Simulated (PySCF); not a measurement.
# C₅H₉N: a tour of settings

Aim: see how C₅H₉N (`C=C[C@@H]1N[C@@H]1C`) answers to the choice of functional, basis, grid and SCF options.

Programs: PySCF 2.14.0, with density-fitted response routines of our own. Each step states its level of theory. These are calculated values for one molecule, in the gas phase or a continuum, unless marked as measured. Atoms are numbered from 0 throughout.

## (1) Starting geometry

15 atoms, charge 0, multiplicity 1; geometry from: GFN2-xTB.

Bonds of the start (Å): C0–C1 1.32, C1–C2 1.48, C2–N3 1.45, N3–C4 1.44, C4–C5 1.51, C4–C2 1.50, C0–H6 1.08, C0–H7 1.08, C1–H8 1.08, C2–H9 1.09, N3–H10 1.02, C4–H11 1.09, C5–H12 1.09, C5–H13 1.09, C5–H14 1.09.

## (2) Shielding tensors: PBE0/def2-SVPD

The job: settings as JSON, then the geometry in Å.

```
{"job": {"kind": "nmr", "xc": "PBE0", "basis": "def2-SVPD", "pop": true, "scf": {"guess": "1e", "aux": "def2-universal-jfit", "max_cycle": 96}}, "charge": 0, "multiplicity": 1}
C      1.844614     0.712538     0.463758
C      1.387520    -0.496264     0.178458
C      0.324131    -0.829505    -0.790207
N     -0.359570     0.154312    -1.605910
C     -1.110300    -0.480436    -0.550129
C     -1.553632     0.279658     0.673268
H      2.625407     0.862496     1.189162
H      1.479342     1.606088    -0.018122
H      1.807653    -1.360664     0.676664
H      0.500841    -1.764610    -1.315166
H     -0.094684     1.110642    -1.391095
H     -1.846434    -1.189109    -0.920231
H     -2.389993     0.931782     0.424194
H     -1.877236    -0.414887     1.446223
H     -0.742073     0.885949     1.071114
```

Level: GIAO PBE0/def2-SVPD NMR shielding, non-relativistic, gas phase.

Command:

```bash
$ OMP_NUM_THREADS=1 python probes_run.py task.json out
```

The driver reads the jobs from task.json and runs them one after another.

The program printed:

```text
final grid: 115384 points
cycle   1  E = -173.2627622090  dE =  1.684e+01  |g| = 8.842e+00  |ddm| = 3.442e+02
cycle   2  E = -161.6413875943  dE =  1.162e+01  |g| = 1.358e+01  |ddm| = 3.573e+02
cycle   3  E = -212.6729048685  dE = -5.103e+01  |g| = 8.807e+00  |ddm| = 1.780e+02
cycle   4  E = -237.1219629159  dE = -2.445e+01  |g| = 5.227e+00  |ddm| = 4.625e+01
cycle   5  E = -229.4325759850  dE =  7.689e+00  |g| = 7.196e+00  |ddm| = 7.076e+01
cycle   6  E = -249.9741547584  dE = -2.054e+01  |g| = 7.691e-01  |ddm| = 6.277e+01
cycle   7  E = -250.1115549597  dE = -1.374e-01  |g| = 4.561e-01  |ddm| = 3.754e+00
cycle   8  E = -250.1608014862  dE = -4.925e-02  |g| = 1.798e-01  |ddm| = 1.423e+00
cycle   9  E = -250.1681913537  dE = -7.390e-03  |g| = 3.947e-02  |ddm| = 6.049e-01
cycle  10  E = -250.1685116614  dE = -3.203e-04  |g| = 1.282e-02  |ddm| = 1.746e-01
cycle  11  E = -250.1685416928  dE = -3.003e-05  |g| = 5.491e-03  |ddm| = 5.596e-02
cycle  12  E = -250.1685485540  dE = -6.861e-06  |g| = 2.009e-03  |ddm| = 1.712e-02
cycle  13  E = -250.1685495893  dE = -1.035e-06  |g| = 4.543e-04  |ddm| = 4.925e-03
cycle  14  E = -250.1685496369  dE = -4.752e-08  |g| = 1.358e-04  |ddm| = 1.591e-03
cycle  15  E = -250.1685496419  dE = -5.013e-09  |g| = 3.038e-05  |ddm| = 5.070e-04
cycle  16  E = -250.1685496421  dE = -1.970e-10  |g| = 9.392e-06  |ddm| = 9.116e-05
converged SCF energy = -250.1685496421

GIAO shielding tensors (ppm)
atom      isotropic    diamagn.    paramagn.     s11        s22        s33       span
  0 C       85.832     263.912    -178.079    -19.399     90.363    186.534    205.933
  1 C       59.491     267.047    -207.556    -51.431     59.446    170.459    221.891
  2 C      158.610     255.941     -97.331    125.290    151.211    199.329     74.040
  3 N      235.520     255.688     -20.169    168.249    260.992    277.318    109.069
  4 C      159.057     242.659     -83.602    123.493    161.995    191.683     68.190
  5 C      182.165     271.155     -88.989    168.134    179.898    198.464     30.331
  6 H       26.414      29.445      -3.031     23.975     25.600     29.668      5.694
  7 H       26.990      42.887     -15.897     23.022     25.448     32.499      9.476
  8 H       25.261      29.554      -4.292     23.431     24.942     27.411      3.981
  9 H       29.369      26.878       2.491     22.273     27.190     38.644     16.371
 10 H       31.660      31.583       0.077     25.745     27.975     41.260     15.515
 11 H       29.752      34.274      -4.522     22.959     27.327     38.971     16.013
 12 H       30.501      24.211       6.290     26.200     28.028     37.274     11.074
 13 H       30.717      27.960       2.757     26.234     27.441     38.477     12.243
 14 H       31.083      41.065      -9.982     25.566     32.116     35.566     10.000
```

Run time: 25 s. Hardware: 1 thread of AMD EPYC 7B13, shared host; peak memory 0.81 GiB.

A normal end doesn't make this result sound: the fitting basis def2-universal-jfit is not made for Coulomb and exchange fitting here.

## (3) Spin-spin couplings: PBE0/6-311G**

Same as in step 2 but for these lines:

```diff
@@ -1,2 +1,2 @@
-{"job": {"kind": "nmr", "xc": "PBE0", "basis": "def2-SVPD", "pop": true, "scf": {"guess": "1e", "aux": "def2-universal-jfit", "max_cycle": 96}}, "charge": 0, "multiplicity": 1}
+{"job": {"kind": "j", "xc": "PBE0", "basis": "6-311G**"}, "charge": 0, "multiplicity": 1}
 C      1.844614     0.712538     0.463758
```

Level: PBE0/6-311G** indirect spin-spin coupling, non-relativistic, gas phase.

The program printed:

```text
coarse grid: 12072 points
cycle   1  E = -250.3600539479  dE =  8.055e-01  |g| = 4.040e-01  |ddm| = 2.968e+00
cycle   2  E = -250.3620460566  dE = -1.992e-03  |g| = 4.146e-01  |ddm| = 7.161e-01
cycle   3  E = -250.4023043815  dE = -4.026e-02  |g| = 5.929e-02  |ddm| = 3.386e-01
cycle   4  E = -250.4027739162  dE = -4.695e-04  |g| = 3.427e-02  |ddm| = 6.254e-02
cycle   5  E = -250.4030337805  dE = -2.599e-04  |g| = 7.575e-03  |ddm| = 2.906e-02
cycle   6  E = -250.4030456708  dE = -1.189e-05  |g| = 2.570e-03  |ddm| = 7.914e-03
cycle   7  E = -250.4030471810  dE = -1.510e-06  |g| = 6.272e-04  |ddm| = 2.225e-03
final grid: 115384 points
cycle   8  E = -250.3943963224  dE = -4.750e-05  |g| = 7.941e-03  |ddm| = 3.392e-02
cycle   9  E = -250.3943948934  dE =  1.429e-06  |g| = 8.339e-03  |ddm| = 1.277e-02
cycle  10  E = -250.3944120774  dE = -1.718e-05  |g| = 4.880e-04  |ddm| = 6.624e-03
cycle  11  E = -250.3944121211  dE = -4.371e-08  |g| = 2.289e-04  |ddm| = 6.086e-04
cycle  12  E = -250.3944121329  dE = -1.183e-08  |g| = 6.322e-05  |ddm| = 2.362e-04
cycle  13  E = -250.3944121338  dE = -8.467e-10  |g| = 1.488e-05  |ddm| = 7.121e-05
converged SCF energy = -250.3944121338

Indirect spin-spin couplings (Hz)
  i      j    bonds     total        FC       PSO       DSO        SD
  0 C    1 C    1     78.783    87.596    -8.977     0.165         -
  0 C    2 C    2     -2.550    -2.209    -0.316    -0.025         -
  0 C    3 N    3      0.452     0.216     0.124     0.004     0.108
  0 C    4 C    3      1.769     1.732     0.069    -0.032         -
  0 C    6 H    1    146.769   145.610     0.535     0.624         -
  0 C    7 H    1    138.681   137.416     0.553     0.711         -
  0 C    8 H    2     -1.103     0.618    -1.206    -0.514         -
  0 C    9 H    3      5.120     5.281     0.312    -0.473         -
  0 C   10 H    4     -0.667    -0.614    -0.370     0.318         -
  0 C   11 H    4      1.390     1.464     0.326    -0.401         -
  0 C   14 H    5      0.758     0.672    -0.339     0.425         -
  1 C    2 C    1     52.442    54.091    -1.920     0.271         -
  1 C    3 N    2      0.889     0.803     0.150     0.011    -0.076
  1 C    4 C    2     -2.350    -2.244    -0.111     0.004         -
  1 C    5 C    3      1.226     1.328    -0.125     0.023         -
  1 C    6 H    2     -1.560     0.226    -1.286    -0.500         -
  1 C    7 H    2     -3.085    -1.183    -1.437    -0.464         -
  1 C    8 H    1    139.507   138.381     0.241     0.885         -
  1 C    9 H    2      0.751     1.046    -0.166    -0.129         -
  1 C   10 H    3      5.809     6.088    -0.340     0.061         -
  1 C   11 H    3      0.494     0.587     0.301    -0.394         -
  1 C   12 H    4     -0.206    -0.144     0.218    -0.280         -
  1 C   13 H    4     -0.159    -0.175     0.037    -0.021         -
  2 C    3 N    1      8.365     8.044     0.371    -0.092     0.041
  2 C    4 C    1     20.073    20.520    -0.708     0.261         -
  2 C    5 C    2     -0.943    -0.903    -0.028    -0.012         -
  2 C    6 H    3     11.414    11.595     0.248    -0.429         -
  2 C    7 H    3      6.905     6.991    -0.101     0.015         -
  2 C    8 H    2      5.298     5.590    -0.217    -0.076         -
  2 C    9 H    1    155.271   153.775     0.338     1.158         -
  2 C   10 H    2     -3.318    -3.513     0.536    -0.341         -
  2 C   11 H    2     -1.833    -1.870     0.238    -0.201         -
  2 C   12 H    3      7.277     7.396     0.302    -0.421         -
  2 C   13 H    3      0.385     0.440     0.108    -0.162         -
  2 C   14 H    3      2.752     2.704    -0.053     0.101         -
  3 N    4 C    1      8.217     7.563     0.648    -0.089     0.096
  3 N    5 C    2      1.418     1.211     0.205     0.015    -0.012
  3 N    6 H    4     -0.232    -0.271    -0.088     0.141    -0.014
  3 N    7 H    4     -0.294    -0.251     0.027    -0.084     0.014
  3 N    8 H    3     -0.486    -0.608    -0.064     0.202    -0.016
  3 N    9 H    2     -6.776    -6.676    -0.307     0.093     0.113
  3 N   10 H    1    -55.617   -52.847    -2.178    -0.392    -0.199
  3 N   11 H    2     -6.830    -6.761    -0.251     0.098     0.084
  3 N   12 H    3     -0.262    -0.265    -0.037     0.054    -0.014
  3 N   13 H    3     -1.112    -1.232    -0.067     0.202    -0.015
  3 N   14 H    3     -0.557    -0.605    -0.023     0.022     0.048
  4 C    5 C    1     41.188    41.785    -0.826     0.229         -
  4 C    6 H    4     -1.849    -1.793     0.258    -0.314         -
  4 C    7 H    4     -1.655    -1.649     0.035    -0.041         -
  4 C    8 H    3      0.840     0.915     0.169    -0.245         -
  4 C    9 H    2     -3.144    -3.196     0.252    -0.199         -
  4 C   10 H    2     -3.248    -3.226     0.339    -0.361         -
  4 C   11 H    1    156.331   154.982     0.226     1.123         -
  4 C   12 H    2     -4.923    -4.857    -0.012    -0.053         -
  4 C   13 H    2     -4.214    -4.144    -0.028    -0.042         -
  4 C   14 H    2     -6.914    -6.980     0.107    -0.040         -
  5 C    7 H    5      0.204     0.198    -0.077     0.083         -
  5 C    8 H    4     -0.226    -0.167     0.098    -0.158         -
  5 C    9 H    3      0.436     0.535     0.342    -0.440         -
  5 C   10 H    3      5.941     5.932    -0.076     0.085         -
  5 C   11 H    2      4.535     4.665     0.101    -0.231         -
  5 C   12 H    1    116.860   114.944     1.228     0.688         -
  5 C   13 H    1    115.584   113.690     1.205     0.688         -
  5 C   14 H    1    116.435   114.654     1.007     0.774         -
  6 H    7 H    2     -3.107    -2.912     3.085    -3.280         -
  6 H    8 H    3     10.125    10.550     0.197    -0.622         -
  6 H    9 H    4     -1.507    -1.197     1.376    -1.686         -
  6 H   12 H    6     -0.279    -0.099     0.831    -1.011         -
  6 H   13 H    6     -0.204    -0.062     0.568    -0.710         -
  7 H    8 H    3     14.446    15.433     2.242    -3.228         -
  7 H    9 H    4     -2.107    -1.780     1.325    -1.653         -
  7 H   10 H    5      0.419    -0.224    -3.001     3.644         -
  7 H   12 H    6     -0.160    -0.106     0.140    -0.194         -
  7 H   13 H    6     -0.209    -0.060     0.658    -0.807         -
  7 H   14 H    6      0.359     0.047    -1.596     1.909         -
  8 H    9 H    3      4.050     4.044    -0.008     0.014         -
  8 H   10 H    4     -0.986    -0.579     1.460    -1.866         -
  8 H   11 H    4     -0.295    -0.085     1.004    -1.214         -
  8 H   12 H    5     -0.260    -0.021     1.170    -1.409         -
  9 H   10 H    3      7.217     7.629     2.943    -3.355         -
  9 H   11 H    3      4.760     4.747    -0.045     0.059         -
  9 H   14 H    4     -0.587    -0.297     1.452    -1.742         -
 10 H   11 H    3      7.058     7.521     2.906    -3.368         -
 10 H   12 H    4     -0.391    -0.385    -0.229     0.222         -
 10 H   13 H    4     -1.274    -0.964     1.417    -1.727         -
 10 H   14 H    4     -0.169    -0.389    -1.336     1.555         -
 11 H   12 H    3      1.815     1.977     0.550    -0.712         -
 11 H   13 H    3      2.322     2.410     0.269    -0.357         -
 11 H   14 H    3      9.603    10.060     2.316    -2.774         -
 12 H   13 H    2    -13.324   -13.142     2.423    -2.605         -
 12 H   14 H    2    -12.381   -12.217     2.244    -2.407         -
 13 H   14 H    2    -13.423   -13.246     2.184    -2.360         -
```

Run time: 19 s. Hardware: 1 thread of AMD EPYC 7B13, shared host; peak memory 0.76 GiB.

The basis is not made for couplings: without tight functions at the nuclei these values are rough.

Couplings of 1 Hz or more over one to four bonds, nine at most for each number, with means over like pairs (isotopes 13C, 1H, 15N):

```
   pair  bonds  J (Hz)  Fermi contact (Hz)  dihedral (°)
 C4–H11      1   156.3               155.0             –
  C2–H9      1   155.3               153.8             –
  C0–H6      1   146.8               145.6             –
  C1–H8      1   139.5               138.4             –
  C0–H7      1   138.7               137.4             –
 C5–H12      1   116.3               114.4             –
  C0–C1      1    78.8                87.6             –
 N3–H10      1   -55.6               -52.8             –
  C1–C2      1    52.4                54.1             –
H12–H13      2   -13.0               -12.9             –
 N3–H11      2    -6.8                -6.8             –
  N3–H9      2    -6.8                -6.7             –
 C4–H12      2    -5.4                -5.3             –
  C2–H8      2     5.3                 5.6             –
 C5–H11      2     4.5                 4.7             –
 C2–H10      2    -3.3                -3.5             –
 C4–H10      2    -3.2                -3.2             –
  C4–H9      2    -3.1                -3.2             –
  H7–H8      3    14.4                15.4           179
  C2–H6      3    11.4                11.6           180
  H6–H8      3    10.1                10.6             0
 H9–H10      3     7.2                 7.6          -148
H10–H11      3     7.1                 7.5           147
  C2–H7      3     6.9                 7.0            -1
 C5–H10      3     5.9                 5.9             6
 C1–H10      3     5.8                 6.1            -5
  C0–H9      3     5.1                 5.3           144
  H7–H9      4    -2.1                -1.8             –
  C4–H6      4    -1.8                -1.8             –
  C4–H7      4    -1.7                -1.6             –
  H6–H9      4    -1.5                -1.2             –
 C0–H11      4     1.4                 1.5             –
```

The spin-dipole term was solved for some atoms only; pairs without it lack that part.

Quadrupole couplings from the field gradients of the same density:

```
atom  isotope  eQq/h (MHz)     η
  N3      14N       -4.318  0.61
```

## (4) NMR shieldings: KT2/pcSseg-0

Same as in step 3 but for these lines:

```diff
@@ -1,2 +1,2 @@
-{"job": {"kind": "j", "xc": "PBE0", "basis": "6-311G**"}, "charge": 0, "multiplicity": 1}
+{"job": {"kind": "nmr", "xc": "KT2", "basis": "pcSseg-0", "pop": true, "grid": 1, "scf": {"aux": "def2-qzvpp-jkfit"}}, "charge": 0, "multiplicity": 1}
 C      1.844614     0.712538     0.463758
```

With the program's defaults for keys left out, this is: GIAO KT2/pcSseg-0 NMR shielding, non-relativistic, gas phase.

The program printed:

```text
final grid: 53272 points
cycle   1  E = -254.3293223676  dE =  6.280e-01  |g| = 4.089e-01  |ddm| = 3.879e+00
cycle   2  E = -254.3051110894  dE =  2.421e-02  |g| = 5.297e-01  |ddm| = 1.436e+00
cycle   3  E = -254.3747084500  dE = -6.960e-02  |g| = 9.064e-02  |ddm| = 7.351e-01
cycle   4  E = -254.3763481111  dE = -1.640e-03  |g| = 4.069e-02  |ddm| = 1.625e-01
cycle   5  E = -254.3767601943  dE = -4.121e-04  |g| = 1.211e-02  |ddm| = 6.540e-02
cycle   6  E = -254.3767975393  dE = -3.735e-05  |g| = 3.031e-03  |ddm| = 1.699e-02
cycle   7  E = -254.3768000930  dE = -2.554e-06  |g| = 7.306e-04  |ddm| = 6.332e-03
cycle   8  E = -254.3768002399  dE = -1.469e-07  |g| = 1.786e-04  |ddm| = 1.316e-03
cycle   9  E = -254.3768002490  dE = -9.022e-09  |g| = 2.170e-05  |ddm| = 3.282e-04
cycle  10  E = -254.3768002490  dE = -7.429e-11  |g| = 1.547e-05  |ddm| = 6.138e-05
converged SCF energy = -254.3768002490

GIAO shielding tensors (ppm)
atom      isotropic    diamagn.    paramagn.     s11        s22        s33       span
  0 C       81.702     257.470    -175.768    -23.034     84.824    183.316    206.350
  1 C       58.825     259.591    -200.766    -48.088     56.464    168.101    216.189
  2 C      154.767     252.790     -98.023    118.425    145.439    200.436     82.011
  3 N      224.488     328.849    -104.361    148.668    251.802    272.993    124.325
  4 C      155.951     253.200     -97.249    116.427    158.545    192.882     76.456
  5 C      177.651     248.907     -71.256    162.374    173.125    197.454     35.080
  6 H       27.793      28.805      -1.013     25.179     27.091     31.108      5.929
  7 H       28.613      31.695      -3.082     25.368     26.849     33.621      8.253
  8 H       27.095      29.813      -2.718     25.228     27.260     28.795      3.567
  9 H       30.525      30.887      -0.362     23.192     28.401     39.982     16.790
 10 H       33.523      34.085      -0.562     28.289     30.574     41.707     13.418
 11 H       30.857      31.575      -0.717     23.901     28.570     40.101     16.200
 12 H       31.733      29.697       2.036     27.529     29.159     38.510     10.981
 13 H       32.125      29.616       2.509     27.662     29.007     39.706     12.044
 14 H       32.788      30.071       2.717     27.456     33.865     37.042      9.586
```

Wall time 6.9 s (1 thread of AMD EPYC 7B13, shared host); peak memory 0.49 GiB.

Shifts follow as δ = σ(reference) − σ, with reference shieldings (ppm) from runs at the same level and on the same kind of geometry: ¹H TMS 33.15, ¹³C TMS 193.9, ¹⁵N NH3 266.0. The references are single molecules in the gas phase, so shifts against H2O, NH3, PH3, H3PO4 or CFCl3 are not on the usual liquid scales and can be off by tens of ppm. Atoms listed in one row are averaged.

```
        atoms                           environment  σ (ppm)  δ (ppm)
           C1                             alkene CH     58.8    135.1
           C0                  terminal =CH2 carbon     81.7    112.2
           C2                 aziridine ring carbon    154.8     39.2
           C4                 aziridine ring carbon    156.0     38.0
           C5                         methyl carbon    177.7     16.3
           H8              hydrogen on an alkene CH    27.09     6.06
           H6    hydrogen on a terminal =CH2 carbon    27.79     5.36
           H7    hydrogen on a terminal =CH2 carbon    28.61     4.54
           H9  hydrogen on an aziridine ring carbon    30.52     2.63
          H11  hydrogen on an aziridine ring carbon    30.86     2.30
H12, H13, H14           hydrogen on a methyl carbon    32.22     0.94
          H10         hydrogen on an amine nitrogen    33.52    -0.37
           N3                        amine nitrogen    224.5     41.6
```

The run also stored atomic charges by several schemes (e):

```
atoms  Mulliken    IAO  Hirshfeld  ESP fit
   C0     -0.40  -0.32      -0.09    -0.41
   C1     -0.19  -0.15      -0.03    -0.03
   C2     -0.12  -0.07       0.00    -0.02
   N3     -0.65  -0.40      -0.18    -0.71
   C4     -0.10  -0.04       0.02     0.16
   C5     -0.56  -0.44      -0.10    -0.53
```

Mayer bond orders: C0–C1 1.93, C1–C2 1.04, C2–N3 0.87, N3–C4 0.85, C4–C5 1.02, C4–C2 0.93.

Ring of atoms C2, N3, C4: NICS(0) -41.7, NICS(1) -8.3, NICS(1)zz -20.8 ppm (means of both faces; NICS(1) differs between them: -6.4 and -10.2). The ring holds saturated atoms, so no π current runs round it: these values come from its σ bonds, any local π bonds and neighbouring rings, and say nothing of aromaticity.

In rings of three or four atoms NICS is ruled by the nearby σ bonds, so it says little on aromaticity.

(Part 1 of 2 ends here.)
